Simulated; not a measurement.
Job for the program: U-CCSD(T)/def2-TZVPP on Na2, a point of a bond scan (R = 4.583 Å).

Input:
```yaml
crystal:
  periodic: [false, false, false]
  atoms:
    - {symbol: Na, position_ang: [-0.00000000, -0.00000000, -1.52777963]}
    - {symbol: Na, position_ang: [0.00000000, 0.00000000, 3.05555926]}
basis:
  gaussian:
    orbitals: def2-TZVPP
correlation: {method: ccsd_t, electrons: outside_noble_gas}
scf: {omitted_lower_state_checks: [cluster_reference]}
magnetization: {spin_polarized: true, initial_magnetization: 0}
```

Program output:

```
WARN dft: RAYON_NUM_THREADS=2 ignored (pool sized by the plan → 2); use --threads N
Functional definition: HF
these checks for a lower state are left out or cut short: cluster_reference
integrals: 0.05 GiB planned
574 factors; integrals over basis functions are off by at most 6.0e-4 eV
mean field: 0.13 GiB planned
mean field evaluation 1: about -8807.9002 eV, gradient 1.3e0 eV
mean field evaluation 2: about -8807.9016 eV, gradient 1.4e0 eV
mean field evaluation 4: about -8807.9264 eV, gradient 9.9e-2 eV
mean field evaluation 8: about -8807.9266 eV, gradient 2.1e-6 eV
mean field evaluation 16: about -8808.4680 eV, gradient 3.6e-2 eV
mean field evaluation 32: about -8807.9240 eV, gradient 5.5e-2 eV
mean field evaluation 64: about -8808.4657 eV, gradient 2.7e-1 eV
mean field -8808.46803920 eV, -323.7052298467 hartree, gradient 1.7e-6 eV, S^2 0.880392; 12 other end points of the search recorded, 0 dependent functions left out
10 core orbitals not correlated
reference -8808.46803920 eV, -323.7052298467 hartree; 1, 1 occupied and 53, 53 virtual orbitals, 574 factors
second order -0.06676604 eV of doubles, -0.00000000 eV of singles
coupled cluster: 0.15 GiB planned
cycle   1  -0.09350725 eV  change   -2.7e-2 eV  update   4.0e-2
cycle   2  -0.14048534 eV  change   -4.7e-2 eV  update   3.1e-2
cycle   3  -0.15307882 eV  change   -1.3e-2 eV  update   1.8e-2
cycle   4  -0.15979791 eV  change   -6.7e-3 eV  update   1.4e-2
cycle   5  -0.16979331 eV  change   -1.0e-2 eV  update   1.4e-2
cycle   6  -0.20180132 eV  change   -3.2e-2 eV  update   1.3e-2
cycle   7  -0.25042302 eV  change   -4.9e-2 eV  update   1.0e-2
cycle   8  -0.24236001 eV  change    8.1e-3 eV  update   5.7e-3
cycle   9  -0.26040885 eV  change   -1.8e-2 eV  update   5.5e-3
cycle  10  -0.26405741 eV  change   -3.6e-3 eV  update   1.4e-3
cycle  11  -0.26452705 eV  change   -4.7e-4 eV  update   4.9e-4
cycle  12  -0.26434263 eV  change    1.8e-4 eV  update   1.6e-4
cycle  13  -0.26438592 eV  change   -4.3e-5 eV  update   5.2e-5
cycle  14  -0.26435526 eV  change    3.1e-5 eV  update   2.4e-5
cycle  15  -0.26438818 eV  change   -3.3e-5 eV  update   1.5e-5
cycle  16  -0.26437256 eV  change    1.6e-5 eV  update   3.1e-6
cycle  17  -0.26437947 eV  change   -6.9e-6 eV  update   2.8e-6
cycle  18  -0.26438012 eV  change   -6.5e-7 eV  update   7.7e-7
coupled cluster: 0.15 GiB planned
perturbative correction 0.00000000 eV, 0.0000000000 hartree
Total energy: -8808.73241932 eV, -323.7149456369 hartree
Checks for a lower state left out: cluster_reference
```

Self-consistency was reached. Its determinant has ⟨S²⟩ = 0.88, a mixture of spin states.

Cost: very roughly 2.1 core-seconds.
